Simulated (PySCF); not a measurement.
One ligand Y is varied and pulled off as a radical: Zn(OCH3)1–Y. Gas-phase values, no solvent. One relaxed conformer stands for each flexible species; it need not be the lowest. Multiplicities are imposed; where one is given, others were not computed. Strings in code marks are SMILES.

Level of theory: B3LYP-D3(BJ)/def2-TZVP // BP86-D3(BJ)/def2-SVP in PySCF 2.14.0. B3LYP has the VWN-RPA correlation part, as in Gaussian. 

```
species                                   charge on the central atom (Mulliken) (e)  mean distance from the central atom to its bonded neighbours (Å)  charge on the central atom (meta-Löwdin) (e)  coordination number
----------------------------------------  -----------------------------------------  ----------------------------------------------------------------  --------------------------------------------  -------------------
ligand removed as a radical ([Zn(OCH3)])                                       0.33                                                             1.858                                          0.65                    1
Y = CH3 ([Zn(OCH3)(CH3)])                                                      0.47                                                             1.858                                          1.14                    2
free radical OCH3 (`C[O]`)                                                        –                                                                 –                                             –                    –
free radical SH                                                                   –                                                                 –                                             –                    –
```
